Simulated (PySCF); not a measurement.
Input of a response calculation (the driver script's job line, then coordinates in Å):

```
{"job": {"kind": "uv", "xc": "B3LYP", "basis": "def2-SVPD", "nstates": 8, "ntriplets": 3}, "charge": 0, "multiplicity": 1}
C     -3.028416     0.475871     0.164053
C     -1.647996     0.504208    -0.480364
C     -0.566805    -0.022783     0.459341
C      0.813398     0.001849    -0.190133
N      1.827510    -0.445857     0.745946
C      3.154334    -0.482993     0.169502
H     -3.779777     0.850172    -0.527474
H     -3.045131     1.095446     1.057711
H     -3.298733    -0.539177     0.447235
H     -1.403522     1.528436    -0.770355
H     -1.660779    -0.102114    -1.389337
H     -0.808325    -1.048345     0.751298
H     -0.534979     0.582265     1.367017
H      0.798591    -0.607771    -1.113470
H      1.065628     1.027628    -0.478732
H      1.580392    -1.370414     1.088916
H      3.444522     0.531797    -0.104571
H      3.225496    -1.114025    -0.730888
H      3.854788    -0.854943     0.915112
```

Level of theory: TDDFT B3LYP/def2-SVPD, vertical, gas phase, core orbitals frozen in the response (PySCF). Job line and output are in the format of a driver script around the code.

(1) Give the output.

Answers

(1) 
```
coarse grid: 14552 points
cycle   1  E = -252.8343257523  dE =  2.970e-01  |g| = 4.716e-01  |ddm| = 5.961e+00
cycle   2  E = -252.8039448458  dE =  3.038e-02  |g| = 5.962e-01  |ddm| = 2.710e+00
cycle   3  E = -252.8965772549  dE = -9.263e-02  |g| = 5.755e-02  |ddm| = 1.509e+00
cycle   4  E = -252.8970723847  dE = -4.951e-04  |g| = 3.148e-02  |ddm| = 1.569e-01
cycle   5  E = -252.8972812132  dE = -2.088e-04  |g| = 5.199e-03  |ddm| = 7.725e-02
cycle   6  E = -252.8972870557  dE = -5.843e-06  |g| = 1.568e-03  |ddm| = 1.962e-02
final grid: 136872 points
cycle   7  E = -252.9434896452  dE = -6.744e-05  |g| = 6.726e-03  |ddm| = 1.802e-01
cycle   8  E = -252.9434840632  dE =  5.582e-06  |g| = 8.089e-03  |ddm| = 2.615e-02
cycle   9  E = -252.9435015982  dE = -1.754e-05  |g| = 3.421e-04  |ddm| = 1.192e-02
cycle  10  E = -252.9435016194  dE = -2.120e-08  |g| = 1.893e-04  |ddm| = 9.706e-04
cycle  11  E = -252.9435016274  dE = -7.982e-09  |g| = 3.569e-05  |ddm| = 3.818e-04
cycle  12  E = -252.9435016276  dE = -2.445e-10  |g| = 1.326e-05  |ddm| = 1.407e-04
converged SCF energy = -252.9435016276

Static polarisability (au): isotropic 73.947, principal 63.710 68.525 89.607

Singlet excitations
state   eV       nm        f      main configurations
  1   5.6677    218.8   0.00363   H->L 0.82, H->L+1 0.15
  2   6.2057    199.8   0.00494   H->L+1 0.75, H->L 0.15
  3   6.3333    195.8   0.02419   H->L+2 0.87
  4   6.7926    182.5   0.00817   H->L+3 0.89
  5   7.0614    175.6   0.04713   H->L+4 0.95
  6   7.4744    165.9   0.01894   H->L+5 0.91
  7   7.5694    163.8   0.00081   H->L+6 0.91
  8   7.9462    156.0   0.02484   H->L+7 0.91

Triplet excitations (Tamm-Dancoff, eV): 5.4748 6.1489 6.2334
```

Geometry: GFN2-xTB, one conformer, isolated molecule.

The SCF starts on a coarse grid; the energy jumps when the final grid takes over, and dE counts afresh there. H and L stand for HOMO and LUMO.

The values belong to the conformer `[CH3:1][CH2:2][CH2:3][CH2:4][NH:5][CH3:6]`: C1–C2–C3–C4 180°, C2–C3–C4–N5 177°, C3–C4–N5–C6 178°.

Run time: the TDDFT B3LYP/def2-SVPD run behind this (19 atoms in its input) took 32 s of wall time on one thread (processor not recorded).
